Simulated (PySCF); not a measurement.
An unknown is described by computed data only.

Formula: C3H8OS.

* Polarisability: 63.9 au [wB97X-D/def2-SVPD]
* UV, strongest line: among the 8 lowest singlet transitions: S8 at 7.83 eV (158 nm, f = 0.095) [TDDFT wB97X-D/def2-SVPD]
* NMR, other nuclei: isotropic shieldings of nuclei other than C and H, by class: 293 (1 O), 188 (1 S) ppm [GIAO PBE0/pcSseg-1]
* 1H NMR: chemical shifts (computed TMS as zero) by class: 2.42 (1 H), 2.29 (3 H), 2.12 (1 H), 1.43 (3 H) ppm [GIAO PBE0/pcSseg-1]
* 13C NMR: chemical shifts (computed TMS as zero) by class: 58.5 (1 C), 46.7 (1 C), 10.1 (1 C) ppm [GIAO PBE0/pcSseg-1]
* UV, first state: lowest singlet excitation: 6.05 eV (205 nm, f = 0.063) [TDDFT wB97X-D/def2-SVPD]
* Triplet: lowest triplet excitation (Tamm–Dancoff): 5.27 eV [TDA wB97X-D/def2-SVPD]
* Dipole: 3.91 D [wB97X-D/def2-SVPD]
* Rotational structure: rotational constants A, B, C: 6.654, 2.976, 2.339 GHz [GFN2-xTB]

Gas-phase values; electronic properties from PySCF, density fitting. Levels stand in brackets. One conformer (not necessarily the lowest) at the GFN2-xTB geometry, without solvent, vibrations or thermal averaging. NMR values are class means; diastereotopic atoms form classes of their own.

Task: What is the compound? Reason from the data.

Result: Numbering: `[CH3:1][CH2:2][S@@:3]([CH3:4])=[O:5]`. 3 carbons fall into 3 classes; from least to most shielded: sp3 carbon bound to sulfur [C2] (58.5 ppm), S-methyl carbon [C4] (46.7 ppm), methyl carbon [C1] (10.1 ppm). Hydrogen classes from least to most shielded: 1 H on an sp3 carbon bound to sulfur, C2 (2.42 ppm), 3 H on an S-methyl carbon, C4 (2.29 ppm, a mean of values up to 1.0 ppm apart in this geometry), 1 H on an sp3 carbon bound to sulfur, C2 (2.12 ppm), 3 H on a methyl carbon, C1 (1.43 ppm, a mean of values up to 0.8 ppm apart in this geometry). The other shieldings belong to: 293 ppm, sulfinyl oxygen [O5]; 188 ppm, sulfinyl sulfur [S3]. The optimised geometry has point group C1 and is an asymmetric top. Structure: `CC[S@](=O)C`. Computed isomers that give other values at the same levels: `COCCS` (13C chemical shifts (computed TMS as zero) by class: 78.5 (1 C), 61.1 (1 C), 32.1 (1 C) ppm). The assignments are read from this structure; whether some other isomer fits the data as well wasn't checked. The mirror image fits equally.

The values belong to the conformer `[CH3:1][CH2:2][S@@:3]([CH3:4])=[O:5]`: C1–C2–S3–C4 -172°.

Wall time of the runs with 13 atoms in the input: PBE0/pcSseg-1 NMR shielding (2 runs), 9.1 to 23 s each; TDDFT wB97X-D/def2-SVPD, 36 s. They ran on one thread of Intel Xeon Gold 6455B (where recorded). The times give a sense of scale, and aren't a controlled comparison. Some hosts were shared with other jobs.
